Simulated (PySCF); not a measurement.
Gas-phase reaction: 2 H3SiCCH + C4H8 (1-butene) + 4 CH3SiH2 → 6 vinylsilane

Method: PySCF energies plus ideal-gas RRHO corrections (1 bar). † marks an energy on the PBE0/def2-TZVP geometry and frequencies; other levels use their own. MP2 and CCSD(T) freeze the core. 6-31G* has spherical d functions here. Open shells (unrestricted): CH3SiH2 (multiplicity 2); the rest are closed-shell singlets. B3LYP is the form with VWN-RPA correlation. CH3SiH2: computed as isolated molecules; such fragments, hydroxides, amides, oligomers or adducts are transient or little studied in the gas. MP2 isn't extrapolated to the basis-set limit. CCSD(T) isn't extrapolated to the basis-set limit.

| level | ΔH°(298 K), kJ |
|---|---|
| B3LYP/6-31G* | -460 |
| B3LYP/def2-TZVP† | -465 |
| CCSD(T)/def2-SVP† | -466 |
| HF/6-31G* | ___ |
| HF/def2-TZVP† | ___ |
| MP2/def2-TZVPP† | ___ |
| PBE/def2-SVP | -447 |
| PBE/def2-TZVP† | -436 |
| PBE0/def2-SVP† | -438 |
| r2SCAN/def2-TZVP† | -418 |
| ωB97M-V/def2-TZVP† | ___ |

Question: Fill in the missing entries.

Answer: 
- HF/6-31G*, ΔH°(298 K), kJ: -352
- HF/def2-TZVP†, ΔH°(298 K), kJ: -361
- MP2/def2-TZVPP†, ΔH°(298 K), kJ: -439
- ωB97M-V/def2-TZVP†, ΔH°(298 K), kJ: -502
